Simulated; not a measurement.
Bonds to the group Y in adamantane-like cage (HSn)3(YSn)S6. Isolated molecules, 0 K electronic values unless said otherwise. Each species was relaxed from one start; no search for lower structures was made at this level. In the def2 sets, heavy atoms carry core potentials. Quantity: electronic energy of homolysis of the metal–ligand bond (relaxed doublet parts, no counterpoise, zero-point or spin–orbit term). Level 1: PBE-D3(BJ)/def2-SVP // PBE0-D3(BJ)/def2-SVP. Level 2: CAM-B3LYP-D3(BJ)/def2-SVP // PBE0-D3(BJ)/def2-SVP. In def2-SVP the basis set superposition error makes bonds too strong.

```
case                                                   level 1 (kcal/mol)  level 2 (kcal/mol)
-----------------------------------------------------  ------------------  ------------------
allyl: adamantane-like cage (HSn)3(allylSn)S6                        50.4            withheld
benzyl: adamantane-like cage (HSn)3(benzylSn)S6                      54.5                57.0
isopropyl: adamantane-like cage (HSn)3(isopropylSn)S6                60.8                62.7
n-butyl: adamantane-like cage (HSn)3(n-butylSn)S6                    64.4                66.2
methyl: adamantane-like cage (HSn)3(methylSn)S6                      68.1                69.5
vinyl: adamantane-like cage (HSn)3(vinylSn)S6                        72.6                75.3
```

Problem. Fit level 2 = a + b·x to the 5 complete rows by least squares, with x = level 1 in kcal/mol. Give a, b and the rms residual, and predict the withheld value.

Solution. Means of the 5 rows: x̄ = 64.08, ȳ = 66.14 kcal/mol. Σ(x − x̄)² = 191.39 and Σ(x − x̄)(y − ȳ) = 190.41, so b = 0.995 and a = ȳ − b·x̄ = 2.38 kcal/mol. The rms residual is 0.47 kcal/mol. At x = 50.4 the line gives 52.5 kcal/mol, outside the range of the fitted rows. The run for allyl: adamantane-like cage (HSn)3(allylSn)S6 gave 52.0 kcal/mol, so the line is off by 0.5 kcal/mol, within twice the rms residual.

Codes: unnamed code.
